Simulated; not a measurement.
# What it costs to change the join: fcc Al (1 1 0) on alpha cristobalite (1 0 0)

Periodic stacks without vacuum, fcc Al (1 1 0) on alpha cristobalite (1 0 0); both interfaces of a cell carry the change. As cut, the substrate ends in OSi and OSi planes and the film in Al and Al planes. All cells share the in-plane lattice within 0.1 %; atoms, period and the film's lateral shift were relaxed first with the CHGNet potential, then at PBE, once from one start each, so registries can end apart. The unchanged cell is such a single relaxation too: if a lower arrangement of it exists, the changes cost more than shown.

Plane-wave PAW runs of the program, PBE at 420 eV, without spin–orbit coupling or a Hubbard term. The stacks are run without spin polarisation. The cells are models built for this series, cut from the relaxed bulk crystals, not measured interface structures.

```tsv
cell	atoms gained or lost	period at the end (Å)	total energy (eV)	energy per atom added, swapped in or removed (eV)
unchanged	–	26.92	-33045.347	–
1 H added at each interface	+2 H	27.06	-33076.639	+0.23
1 O added at each interface	+2 O	27.51	-34182.124	-3.42
one O vacancy in the substrate at each interface	−2 O	26.26	-31905.729	?
```

References, each relaxed at the same level, per atom: H from H2 molecule in a box, -15.872 eV; O from O2 molecule in a box, -564.968 eV. O2 is the spin-polarised triplet, which PBE overbinds. Gases are single molecules in a box, without zero-point energy.

Problem. Work out the missing value, for «one O vacancy in the substrate at each interface», and say where it stands among the rows.

Solution. [-31905.729 − (-33045.347) + 2 × (-564.968)] / 2 = +4.84 eV, number 3 of 3 from the lowest. A positive value means that the change costs energy against the references at 0 K, at PBE.
